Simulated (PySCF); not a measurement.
C3H4F2S.
Structure used (PBE0-D3(BJ)/def2-SVP), in Å, numbered top down from 1:
```
atom  x, y, z in Å
F1    -1.8988    0.3137   -1.1688
C2    -1.1576    0.2494   -0.0331
C3     0.3169    0.5862   -0.2357
C4     0.8875   -0.6958    0.3632
F5     1.7275   -1.3654   -0.4675
S6    -0.7726   -1.4448    0.5450
H7    -1.6787    0.8351    0.7399
H8     0.6635    1.5270    0.2168
H9     0.5336    0.6012   -1.3133
H10    1.3951   -0.5854    1.3339
```

Computed with PBE0-D3(BJ)/def2-SVP geometry optimisation, gas phase (PySCF).

Masses are those of the commonest isotopes; rigid-rotor values at the optimised geometry. 

Task: What are A, B and C (MHz)?

Result: Ia = 104.65, Ib = 219.67, Ic = 272.44 u·Å²; 505379 MHz·u·Å²/I gives A = 4829, B = 2301, C = 1855 MHz.

Task: Classify the top.

Result: An asymmetric top. Ray's parameter κ = (2B − A − C)/(A − C) = -0.700; −1 is the prolate and +1 the oblate limit.

Task: Is it planar, by Δ = Ic − Ia − Ib?

Result: Not planar: Δ = Ic − Ia − Ib = -51.88 u·Å². For a rigid frame Δ = −2 Σ m c², so Σ m c² = 25.94 u·Å² lies off the ab plane: 5.87 from hydrogen and 20.07 from heavier atoms. The atom farthest from that plane is 1.46 Å away.

Task: Where do the levels up to J = 2 lie, in MHz?

Result: Above 0(0,0):
J = 1: 1(0,1) 4156, 1(1,1) 6684, 1(1,0) 7130
J = 2: 2(0,2) 12413, 2(1,2) 14550, 2(1,1) 15887, 2(2,1) 23472, 2(2,0) 23526
Those of J = 1 are B + C, A + C and A + B.

Task: Which types of transition are allowed, and where do some lines up to J = 3 fall?

Result: The dipole components are |μa| = 0.00 D, |μb| = 1.08 D, |μc| = 2.56 D; the mirror of this Cs structure is the bc plane, so μa vanishes by symmetry and there are no a-type lines. Intensities carry the squares of the components, which stand as 0.18 : 1.00 (b : c). Some lines, for components of 0.1 D or more:

```csv
type,branch,"J(Ka,Kc)",MHz,lower level (cm⁻¹)
c,Q,"3(1,3) ← 3(0,3)",1647,0.823
c,Q,"1(1,1) ← 1(0,1)",2528,0.139
b,Q,"1(1,0) ← 1(0,1)",2974,0.139
b,Q,"2(1,1) ← 2(0,2)",3474,0.414
b,Q,"3(1,2) ← 3(0,3)",4317,0.823
b,R,"3(1,2) ← 2(2,1)",5514,0.783
b,R,"2(0,2) ← 1(1,1)",5729,0.223
b,R,"1(1,1) ← 0(0,0)",6684,0.000
c,Q,"3(2,2) ← 3(1,2)",6953,0.967
c,R,"1(1,0) ← 0(0,0)",7130,0.000
b,Q,"3(2,1) ← 3(1,2)",7217,0.967
c,Q,"2(2,1) ← 2(1,1)",7585,0.530
b,Q,"2(2,0) ← 2(1,1)",7639,0.530
b,Q,"2(2,1) ← 2(1,2)",8922,0.485
b,R,"3(0,3) ← 2(1,2)",10120,0.485
b,R,"2(1,2) ← 1(0,1)",10394,0.139
c,R,"2(1,1) ← 1(0,1)",11731,0.139
c,Q,"3(3,1) ← 3(2,1)",13524,1.208
b,Q,"3(3,1) ← 3(2,2)",13788,1.199
b,R,"3(1,3) ← 2(0,2)",13903,0.414
c,R,"2(2,0) ← 1(1,0)",16396,0.238
c,R,"3(2,1) ← 2(1,1)",20317,0.530
b,R,"3(2,1) ← 2(1,2)",21654,0.485
b,R,"3(3,1) ← 2(2,0)",26201,0.785
c,R,"3(3,1) ← 2(2,1)",26255,0.783
b,R,"3(3,0) ← 2(2,1)",26259,0.783
```

Task: Estimate the classical rotational partition function at 10 K, 50 K and 500 K.

Result: Point group Cs, symmetry number σ = 1; q = (√π/σ)·√((kT/h)³/(ABC)), k/h = 20836.6 MHz/K: 1170 at 10 K, 13100 at 50 K, 415000 at 500 K.

No PBE0-D3(BJ)/def2-SVP frequencies stand behind this structure, so it isn't proved a minimum. These are rigid-rotor constants of the computed structure; measured ground-state constants (B0) also hold zero-point vibration.

Time and hardware: the PBE0-D3(BJ)/def2-SVP geometry optimisation behind this (10 atoms in its input) took 16 s (wall time) on one thread (processor not recorded).
